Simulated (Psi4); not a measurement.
**[NO2]+ (SMILES O=[N+]=O) at HSE06/def2-TZVPPD**

What is the vertical singlet–triplet gap of [NO2]+ at HSE06/def2-TZVPPD? Input form: a QCSchema input.

The results are computed with Psi4 1.11.

## 1. The structure to begin with

[NO2]+: 3 atoms, total charge +1, spin state singlet. SMILES: `O=[N+]=O`. Geometry: relaxed at PBE0-D4/def2-TZVP.

Bond lengths: O1–N2 1.110 Å, N2–O3 1.110 Å. Angles: O1–N2–O3 180.0°.

## 2. Energy and gradient at HSE06/def2-TZVPPD

The input, no2.json:

```json
{
 "schema_name": "qcschema_input",
 "schema_version": 1,
 "molecule": {
  "schema_name": "qcschema_molecule",
  "schema_version": 2,
  "symbols": ["O", "N", "O"],
  "geometry": [-1.08277527, 1.75181391, -0.3960488, -1.89e-05, -1.89e-05, 0.0, 1.08279417, -1.75179501, 0.3960488],
  "molecular_charge": 1,
  "molecular_multiplicity": 1,
  "fix_symmetry": "c1"
 },
 "driver": "gradient",
 "model": {
  "method": "hse06",
  "basis": "def2-TZVPPD"
 },
 "keywords": {
  "reference": "rks",
  "puream": true,
  "e_convergence": 1e-09,
  "d_convergence": 1e-08,
  "scf_type": "pk",
  "dft_radial_points": 99,
  "dft_spherical_points": 590
 }
}
```

On the command line:

```sh
$ psi4 --qcschema no2.json -n 1 --memory 2200MB
```

stdout:

```text
[...]
  Running in c1 symmetry.
[...]
  Nuclear repulsion =   68.664162361828446
[...]
  Multiplicity = 1
[...]
  Nalpha       = 11
  Nbeta        = 11
[...]
    Number of basis functions: 117
[...]
   @RKS iter   1:  -204.55956380634501    5.04588e-01   3.68573e-03 ADIIS/DIIS
[...]
   @RKS iter   9:  -204.62091552187482   -6.44036e-11   4.52194e-09 DIIS
[...]
    Orbital Energies [Eh]
    ---------------------
    Doubly Occupied:
       1A    -19.716446     2A    -19.716436     3A    -15.037527
       4A     -1.738647     5A     -1.628497     6A     -1.012500
       7A     -0.991379     8A     -0.991379     9A     -0.946860
      10A     -0.762040    11A     -0.762040
[...]
  @RKS Final Energy:  -204.62091552187482
   => Energetics <=
    Nuclear Repulsion Energy =             68.6641623618284456
    One-Electron Energy =                -406.9130631430821836
    Two-Electron Energy =                 151.7623718756908318
    DFT Exchange-Correlation Energy =     -18.1343866163119394
    Empirical Dispersion Energy =           0.0000000000000000
    VV10 Nonlocal Energy =                  0.0000000000000000
    Total Energy =                       -204.6209155218748208
[...]
 Multipole Moments:
 ------------------------------------------------------------------------------------
     Multipole            Electronic (a.u.)      Nuclear  (a.u.)        Total (a.u.)
 ------------------------------------------------------------------------------------
 L = 1.  Multiply by 2.5417464519 to convert [e a0] to [Debye]
 Dipole X            :         -0.0000127            0.0000001           -0.0000126
 Dipole Y            :          0.0000006           -0.0000000            0.0000006
 Dipole Z            :         -0.0000180            0.0000000           -0.0000179
 Magnitude           :                                                    0.0000219
[...]
  -Total Gradient:
     Atom            X                  Y                   Z
    ------   -----------------  -----------------  -----------------
       1        0.000003297025    -0.000000146965     0.000485734234
       2       -0.000006613691     0.000000294814    -0.000021192043
       3        0.000003314328    -0.000000147742    -0.000464540338
[...]
```

The result, in JSON:

```text
{
 "driver": "gradient",
 "model": {
  "method": "hse06",
  "basis": "def2-TZVPPD"
 },
 "success": true,
 "return_result": [3.29702450057355e-06, -1.469648562605848e-07, 0.00048573423400977145, -6.613690935734766e-06, 2.948135744882709e-07, -2.119204292820138e-05, 3.314327907986167e-06, -1.477416096466668e-07, -0.00046454033838394526],
 "properties": {
  "calcinfo_nbasis": 117,
  "calcinfo_nmo": 117,
  "calcinfo_nalpha": 11,
  "calcinfo_nbeta": 11,
  "calcinfo_natom": 3,
  "nuclear_repulsion_energy": 68.66416236182845,
  "return_energy": -204.62091552187482,
  "return_gradient": [3.29702450057355e-06, -1.469648562605848e-07, 0.00048573423400977145, -6.613690935734766e-06, 2.948135744882709e-07, -2.119204292820138e-05, 3.314327907986167e-06, -1.477416096466668e-07, -0.00046454033838394526],
  "scf_one_electron_energy": -406.9130631430822,
  "scf_two_electron_energy": 151.76237187569083,
  "scf_xc_energy": -18.13438661631194,
  "scf_dipole_moment": [-1.2551879286115526e-05, 5.59511421782533e-07, -1.794365799523412e-05],
  "scf_total_energy": -204.62091552187482,
  "scf_total_gradient": [3.29702450057355e-06, -1.469648562605848e-07, 0.00048573423400977145, -6.613690935734766e-06, 2.948135744882709e-07, -2.119204292820138e-05, 3.314327907986167e-06, -1.477416096466668e-07, -0.00046454033838394526],
  "scf_iterations": 9
 }
}
```

Run time: 50 s. Hardware: 1 thread of Intel Xeon Platinum 8259CL at 2.50GHz (Skylake/Cascade Lake), shared host; peak memory 0.88 GiB.

## 3. The triplet, same level

The input, input.json:

```json
{
  "schema_name": "qcschema_input",
  "schema_version": 1,
  "molecule": {
    "schema_name": "qcschema_molecule",
    "schema_version": 2,
    "symbols": ["O", "N", "O"],
    "geometry": [-1.08277527, 1.75181391, -0.3960488, -1.89e-05, -1.89e-05, 0.0, 1.08279417, -1.75179501, 0.3960488],
    "molecular_charge": 1,
    "molecular_multiplicity": 3,
    "fix_symmetry": "c1"
  },
  "driver": "gradient",
  "model": {
    "method": "hse06",
    "basis": "def2-TZVPPD"
  },
  "keywords": {
    "reference": "uks",
    "puream": true,
    "e_convergence": 1e-09,
    "d_convergence": 1e-08,
    "scf_type": "pk",
    "dft_radial_points": 99,
    "dft_spherical_points": 590,
    "maxiter": 100
  }
}
```

On the command line:

```sh
$ psi4 --qcschema input.json -n 1 --memory 2200MB
```

stdout:

```text
[...]
  Running in c1 symmetry.
[...]
  Nuclear repulsion =   68.664162361828446
[...]
  Multiplicity = 3
[...]
  Nalpha       = 12
  Nbeta        = 10
[...]
    Number of basis functions: 117
[...]
   @UKS iter   1:  -204.37152905305567    6.92623e-01   1.90474e-03 DIIS/ADIIS
[...]
   @UKS iter  13:  -204.39569930675182    1.38414e-11   1.34230e-09 DIIS
[...]
   @S^2 Observed:                2.005675252E+00
[...]
    Orbital Energies [Eh]
    ---------------------
    Alpha Occupied:
       1A    -19.736519     2A    -19.736496     3A    -14.929369
       4A     -1.741115     5A     -1.640420     6A     -1.034534
       7A     -1.028518     8A     -0.978094     9A     -0.961779
      10A     -0.854728    11A     -0.781078    12A     -0.524673
    Alpha Virtual:
      13A     -0.397780    14A     -0.283437    15A     -0.132577
      16A     -0.127854    17A     -0.115700    18A     -0.114629
      19A     -0.073982    20A     -0.058259    21A     -0.053388
      22A     -0.006618    23A     -0.006265    24A      0.020064
      25A      0.083447    26A      0.146372    27A      0.155344
[...]
  @UKS Final Energy:  -204.39569930675182
   => Energetics <=
    Nuclear Repulsion Energy =             68.6641623618284456
    One-Electron Energy =                -406.9280799877241179
    Two-Electron Energy =                 152.0667422708499146
    DFT Exchange-Correlation Energy =     -18.1985239517060684
    Empirical Dispersion Energy =           0.0000000000000000
    VV10 Nonlocal Energy =                  0.0000000000000000
    Total Energy =                       -204.3956993067518226
[...]
 Multipole Moments:
 ------------------------------------------------------------------------------------
     Multipole            Electronic (a.u.)      Nuclear  (a.u.)        Total (a.u.)
 ------------------------------------------------------------------------------------
 L = 1.  Multiply by 2.5417464519 to convert [e a0] to [Debye]
 Dipole X            :          0.0000107            0.0000001            0.0000109
 Dipole Y            :          0.0000034           -0.0000000            0.0000034
 Dipole Z            :          0.0000073            0.0000000            0.0000073
 Magnitude           :                                                    0.0000135
[...]
  -Total Gradient:
     Atom            X                  Y                   Z
    ------   -----------------  -----------------  -----------------
       1       -0.000011485611    -0.000002306997    -0.204701869299
       2        0.000030587621     0.000004275139    -0.000017658893
       3       -0.000019103780    -0.000001967581     0.204719525977
[...]
```

The result, in JSON:

```text
{
 "driver": "gradient",
 "model": {
  "method": "hse06",
  "basis": "def2-TZVPPD"
 },
 "success": true,
 "return_result": [-1.1485611226732662e-05, -2.3069968354074704e-06, -0.20470186929865974, 3.0587620868435017e-05, 4.275138745872068e-06, -1.7658892775480774e-05, -1.9103779616557262e-05, -1.967580730636122e-06, 0.2047195259774277],
 "properties": {
  "calcinfo_nbasis": 117,
  "calcinfo_nmo": 117,
  "calcinfo_nalpha": 12,
  "calcinfo_nbeta": 10,
  "calcinfo_natom": 3,
  "nuclear_repulsion_energy": 68.66416236182845,
  "return_energy": -204.39569930675182,
  "return_gradient": [-1.1485611226732662e-05, -2.3069968354074704e-06, -0.20470186929865974, 3.0587620868435017e-05, 4.275138745872068e-06, -1.7658892775480774e-05, -1.9103779616557262e-05, -1.967580730636122e-06, 0.2047195259774277],
  "scf_one_electron_energy": -406.9280799877241,
  "scf_two_electron_energy": 152.06674227084991,
  "scf_xc_energy": -18.19852395170607,
  "scf_dipole_moment": [1.0851850277987248e-05, 3.418755795941057e-06, 7.274155335190713e-06],
  "scf_total_energy": -204.39569930675182,
  "scf_total_gradient": [-1.1485611226732662e-05, -2.3069968354074704e-06, -0.20470186929865974, 3.0587620868435017e-05, 4.275138745872068e-06, -1.7658892775480774e-05, -1.9103779616557262e-05, -1.967580730636122e-06, 0.2047195259774277],
  "scf_iterations": 13
 }
}
```

It took 69 s on 1 thread of Intel Xeon Platinum 8259CL at 2.50GHz (Skylake/Cascade Lake), shared host; peak memory 0.88 GiB.

## 4. Summary of results

At HSE06/def2-TZVPPD:

| quantity | value |
| --- | --- |
| singlet: total energy | -204.62092 Eh |
| singlet: HOMO energy | -20.74 eV |
| singlet: LUMO energy | -11.16 eV |
| singlet: HOMO–LUMO gap | 9.58 eV |
| singlet: largest force on an atom | 0.025 eV/Å |
| triplet: total energy | -204.39570 Eh |
| triplet: HOMO energy (highest over α and β) | -14.28 eV |
| triplet: ⟨S²⟩ | 2.006 |
| triplet: largest force on an atom | 10.527 eV/Å |
| vertical energy of the triplet above the singlet | 6.128 eV |

In words: At this shape the triplet lies 6.13 eV (141 kcal/mol) above the singlet.
